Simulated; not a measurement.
# C2H3FN2: molecular dynamics, part 2 of 2

Aim: follow the molecule's vibrations and see whether its bonds hold. The start is relaxed first. Runs: 150 steps of 0.5 fs under a Langevin thermostat at 200 K; 150 steps of 0.5 fs under a Langevin thermostat at 1000 K. SMILES of the start: N=CN=CF.

RKS PBE0-D4/def2-SVP.

## (7) Run 2

150 steps of 0.5 fs under a Langevin thermostat at 1000 K, from the relaxed start.

Input file input.yaml:

```yaml
crystal:
  periodic: [false, false, false]
  atoms:
    - { symbol: "N", position_ang: [0.220415, 2.049637, 0.130629] }
    - { symbol: C, position_ang: [0.360193, 0.798774, 0.256684] }
    - { symbol: "N", position_ang: [-0.462277, -0.132178, -0.399117] }
    - { symbol: C, position_ang: [-0.307281, -1.365842, -0.241736] }
    - { symbol: F, position_ang: [0.615063, -1.927591, 0.534428] }
    - { symbol: H, position_ang: [-0.565469, 2.229824, -0.506581] }
    - { symbol: H, position_ang: [1.160705, 0.411752, 0.90748] }
    - { symbol: H, position_ang: [-0.929149, -2.121476, -0.737787] }
basis:
  gaussian: { orbitals: def2-SVP }
hamiltonian:
  xc: pbe0
  dispersion: d4
md:
  timestep: 0.5
  n_steps: 150
  ensemble: nvt_langevin
  temperature: 1000.0
  initial_velocities: maxwell_boltzmann
  seed: 230425
  friction: 0.005
scf:
  lower_state_search: "off"
```

The run is started by

```
$ dft run input.yaml --threads 1 --pin off --max-ram 2048MiB --backend cpu --events-out ev --progress --plain --runs-dir out
```

The log of the run, cut to the lines that bear on the results:

```text
Warning: RAYON_NUM_THREADS=1 ignored (pool sized by the plan → 1); use --threads N
[...]
Functional definition: PBE0
[...]
960 factors; integrals over basis functions are off by at most 2.9e-4 eV
[...]
mean field -7804.11236659 eV, -286.7958396549 hartree, gradient 3.7e-6 eV, S^2 0.000000; 0 other end points of the search recorded, 0 dependent functions left out
[...]
reference -7804.11238692 eV, -286.7958404019 hartree; 19, 19 occupied and 66, 66 virtual orbitals, 960 factors
md step     0: t =     0.00 fs  T =   875.0 K  F+E_penalty+E_count = -7804.21768437 eV  E_kin = 0.904820 eV  (15 SCF iters)
[...]
md step    18: t =     9.00 fs  T =   411.5 K  F+E_penalty+E_count = -7803.60329149 eV  E_kin = 0.425545 eV  (23 SCF iters, 3 dispersion substeps)
[...]
md step    36: t =    18.00 fs  T =   456.2 K  F+E_penalty+E_count = -7803.49538382 eV  E_kin = 0.471777 eV  (23 SCF iters, 3 dispersion substeps)
[...]
md step    54: t =    27.00 fs  T =   606.9 K  F+E_penalty+E_count = -7803.56274741 eV  E_kin = 0.627590 eV  (23 SCF iters, 3 dispersion substeps)
[...]
md step    72: t =    36.00 fs  T =   654.6 K  F+E_penalty+E_count = -7803.73392334 eV  E_kin = 0.676929 eV  (23 SCF iters, 3 dispersion substeps)
md step    73: t =    36.50 fs  T =   655.7 K  F+E_penalty+E_count = -7803.70525849 eV  E_kin = 0.678059 eV  (23 SCF iters, 3 dispersion substeps)
md step    74: t =    37.00 fs  T =   636.1 K  F+E_penalty+E_count = -7803.66146258 eV  E_kin = 0.657729 eV  (23 SCF iters, 3 dispersion substeps)
```

## (8) More of the same log: dynamics from the start

Output, continued, cut to the lines that bear on the results:

```text
md step    75: t =    37.50 fs  T =   610.8 K  F+E_penalty+E_count = -7803.61102609 eV  E_kin = 0.631608 eV  (23 SCF iters, 3 dispersion substeps)
[...]
md step    94: t =    47.00 fs  T =   895.4 K  F+E_penalty+E_count = -7803.84045247 eV  E_kin = 0.925884 eV  (21 SCF iters, 3 dispersion substeps)
[...]
md step   113: t =    56.50 fs  T =   600.3 K  F+E_penalty+E_count = -7803.54674966 eV  E_kin = 0.620757 eV  (23 SCF iters, 3 dispersion substeps)
[...]
md step   132: t =    66.00 fs  T =   502.4 K  F+E_penalty+E_count = -7803.47782686 eV  E_kin = 0.519486 eV  (23 SCF iters, 3 dispersion substeps)
[...]
md step   149: t =    74.50 fs  T =   778.7 K  F+E_penalty+E_count = -7803.67926988 eV  E_kin = 0.805189 eV  (23 SCF iters, 3 dispersion substeps)
[...]
md step   150: t =    75.00 fs  T =   824.0 K  F+E_penalty+E_count = -7803.69044132 eV  E_kin = 0.852053 eV  (23 SCF iters, 3 dispersion substeps)
Total energy: -7803.69046175 eV, -286.7803349380 hartree
Atom 0 at     0.099308     1.968892     0.018404 Å, force     0.424045     0.925899    -0.745116 eV/Å
Atom 1 at     0.372590     0.736464     0.009558 Å, force     0.394441     0.694447    -0.824537 eV/Å
Atom 2 at    -0.533163    -0.251157    -0.338062 Å, force    -0.653187    -0.972868     0.936269 eV/Å
Atom 3 at    -0.308177    -1.450247    -0.064612 Å, force     0.021018    -2.484271    -0.452911 eV/Å
Atom 4 at     0.922400    -2.061924     0.036033 Å, force    -0.951525     1.206021     0.276488 eV/Å
Atom 5 at    -0.761890     2.304241    -0.477440 Å, force     0.417682    -1.071966     0.919979 eV/Å
Atom 6 at     1.396833     0.385885     0.267320 Å, force    -0.351985     0.282886     0.421590 eV/Å
Atom 7 at    -1.069708    -2.297452     0.096888 Å, force     0.699509     1.419852    -0.531762 eV/Å
Dipole moment:    -0.226537    -0.386117    -0.049375 e Å
Checks for a lower state left out: stability, starts, cluster_reference, orbital_swaps, neighbouring_geometries, increment
```

Wall time 8.8 min (1 thread of Arm Neoverse N1, shared host); peak memory 0.14 GiB.

## (9) Frames and traces

The trajectory, every 11 steps (energies from step 0):

```tsv
time (fs)	T (K)	potential energy change (meV/atom)
0.0	875	0.0
5.5	352	78.7
11.0	627	55.9
16.5	609	73.2
22.0	461	97.1
27.5	599	82.2
33.0	687	56.3
38.5	572	84.4
44.0	602	74.8
49.5	540	85.5
55.0	457	98.8
60.5	664	73.7
66.0	502	92.5
71.5	500	94.8
75.0	824	65.9
```

time (fs), T (K) and a bar:
```
      0.0        875 ##############################
      3.5        570 ###############
      6.5        252 
     10.0        565 ###############
     13.0        739 #######################
     16.5        609 #################
     19.5        538 ##############
     23.0        477 ###########
     26.0        605 #################
     29.5        754 ########################
     32.5        697 #####################
     36.0        655 ###################
     39.0        529 #############
     42.5        751 ########################
     45.5        769 #########################
     49.0        572 ###############
     52.0        591 ################
     55.5        495 ############
     58.5        755 ########################
     62.0        728 #######################
     65.0        618 ##################
     68.5        618 ##################
     71.5        500 ############
     75.0        824 ############################
```

## (10) Snapshots as a file

Extended XYZ, with forces in eV/Å:

```xyz
8
time_fs=9.5 T=507 dE=0.5504
N     0.248    2.120    0.120    0.082   -2.457   -0.980
C     0.382    0.849    0.244   -1.046   -1.150   -0.730
N    -0.543   -0.190   -0.331    1.120    3.002    0.001
C    -0.289   -1.407   -0.225   -1.686    1.135   -1.242
F     0.626   -1.938    0.470    2.518   -1.193    1.798
H    -0.480    2.159   -0.615   -0.550    0.704    0.628
H     1.253    0.354    0.679    0.234    0.459    0.831
H    -0.843   -2.154   -0.770   -0.672   -0.500   -0.308
8
time_fs=19.0 T=512 dE=0.7013
N     0.254    2.078    0.054   -0.948    0.806   -0.266
C     0.359    0.826    0.180    0.702    0.192    1.107
N    -0.570   -0.140   -0.279    0.783   -2.234   -0.726
C    -0.375   -1.409   -0.312    3.398    3.467    3.387
F     0.714   -1.998    0.458   -2.537    0.963   -2.112
H    -0.630    2.427   -0.357    0.258   -0.577   -0.135
H     1.310    0.647    0.762   -0.768   -1.315   -0.665
H    -0.928   -2.111   -0.868   -0.888   -1.302   -0.590
8
time_fs=28.0 T=629 dE=0.6423
N     0.218    2.063   -0.019    0.024   -0.132    1.393
C     0.365    0.819    0.145    1.533   -1.578    1.226
N    -0.557   -0.139   -0.274   -0.719    0.886   -0.568
C    -0.335   -1.352   -0.294    2.666   -0.290    2.449
F     0.712   -2.008    0.386   -1.350    1.189   -1.138
H    -0.784    2.265   -0.150    0.284   -0.109   -0.955
H     1.270    0.256    0.666   -0.935    1.888   -1.254
H    -0.906   -2.056   -0.791   -1.503   -1.854   -1.152
8
time_fs=37.5 T=611 dE=0.6067
N     0.174    2.036   -0.010   -0.180   -0.162   -0.529
C     0.412    0.795    0.114    1.584    0.054   -0.860
N    -0.559   -0.142   -0.301    1.928   -0.594    0.517
C    -0.264   -1.378   -0.219   -3.946    2.870   -1.443
F     0.697   -1.970    0.293    3.778   -1.341    1.769
H    -0.738    2.045   -0.509   -0.004    0.488    0.768
H     1.529    0.485    0.288   -1.996    0.163    0.458
H    -0.999   -2.031   -0.595   -1.164   -1.479   -0.680
8
time_fs=47.0 T=895 dE=0.3772
N     0.137    1.992    0.005    0.575    1.556   -0.703
C     0.473    0.785    0.047    0.589   -0.149    1.123
N    -0.472   -0.168   -0.293   -1.282   -0.444   -1.027
C    -0.414   -1.404   -0.228    3.284    0.033    1.294
F     0.783   -1.956    0.238   -1.664   -0.256   -0.618
H    -0.740    2.090   -0.513   -0.391   -0.097    0.423
H     1.493    0.584    0.490   -0.938   -0.559   -0.406
H    -1.166   -2.156   -0.455   -0.173   -0.084   -0.086
8
time_fs=56.0 T=516 dE=0.7345
N     0.113    2.005    0.006    1.017   -1.245    0.908
C     0.496    0.773    0.046   -4.216    1.531   -1.023
N    -0.433   -0.204   -0.339   -2.136    0.228   -0.126
C    -0.388   -1.433   -0.156    1.625    0.121   -0.111
F     0.823   -1.964    0.176   -1.005   -0.852    0.153
H    -0.896    2.004   -0.214    0.512    0.004   -0.811
H     1.245    0.350    0.612    3.240   -0.224    0.978
H    -1.241   -2.159   -0.265    0.963    0.437    0.032
8
time_fs=65.5 T=563 dE=0.6908
N     0.126    1.981    0.026   -1.495   -0.108   -0.404
C     0.406    0.747    0.070   -0.696    1.310   -1.837
N    -0.495   -0.231   -0.390    0.412    0.518    2.066
C    -0.274   -1.417   -0.044   -4.364   -1.429   -2.058
F     0.834   -2.006    0.104    2.791   -0.716    1.155
H    -0.837    1.961   -0.384    0.432    0.706    0.283
H     1.400    0.582    0.367    1.751   -1.371    0.824
H    -1.136   -2.192   -0.048    1.169    1.089   -0.029
8
time_fs=75.0 T=824 dE=0.5272
N     0.099    1.969    0.018    0.424    0.926   -0.745
C     0.373    0.737    0.010    0.394    0.694   -0.825
N    -0.533   -0.251   -0.338   -0.653   -0.973    0.936
C    -0.308   -1.450   -0.065    0.021   -2.484   -0.453
F     0.922   -2.062    0.036   -0.952    1.206    0.277
H    -0.762    2.304   -0.477    0.418   -1.072    0.920
H     1.397    0.386    0.267   -0.352    0.283    0.422
H    -1.070   -2.297    0.097    0.700    1.420   -0.532
```

Reading of run 2. Against a set 1000 K the second half averages 638 K with a spread of 108 K; 76 meV/atom has gone into potential energy, and a thermostat that acts over some 200 fs has not made it up in 75 fs. The bonding pattern survives the run.

## (11) Summary of results

The summary covers parts 1 to 2.

| quantity | value |
| --- | --- |
| relaxation of the start | 8 moves, 0.473 eV lower |
| run 1: length | 150 steps of 0.5 fs |
| run 1: temperature, first and last step | 175 and 222 K |
| run 1: temperature, second half | mean 231 K, from 154 to 312 K |
| run 1: potential energy, second half | +14 meV/atom from this run's first step |
| run 1: bonds formed or broken | 0 |
| run 2: length | 150 steps of 0.5 fs |
| run 2: temperature, first and last step | 875 and 824 K |
| run 2: temperature, second half | mean 638 K, from 457 to 897 K |
| run 2: potential energy, second half | +76 meV/atom from this run's first step |
| run 2: bonds formed or broken | 0 |

In words: Mean temperatures of the second halves: 231 K, 638 K. No bond formed or broke in any run. 75 fs on 8 atoms is far too short and small for converged averages. The nuclei move classically, without zero-point motion, which matters most for hydrogen.
